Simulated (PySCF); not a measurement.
Cartesian coordinates (Å):
SMILES: C1CCC=1
```xyz
10

C      0.4667    -1.0424     0.0005
C      1.1354     0.1120     0.0523
C     -0.1121     0.9718     0.0138
C     -0.8981    -0.3852    -0.0470
H      0.7716    -2.0811    -0.0061
H      2.1873     0.3627     0.1035
H     -0.2262     1.6071    -0.8673
H     -0.3044     1.5730     0.9052
H     -1.5492    -0.5760     0.8089
H     -1.4710    -0.5419    -0.9636
```
Charge 0, spin multiplicity 1.

### Question
What is the computed dipole moment, LUMO and HOMO (PySCF with B3LYP-D3(BJ)/def2-TZVP)?

### Answer

The dipole moment is 0.15 D and the LUMO is 0.23 eV. The HOMO is -6.94 eV.
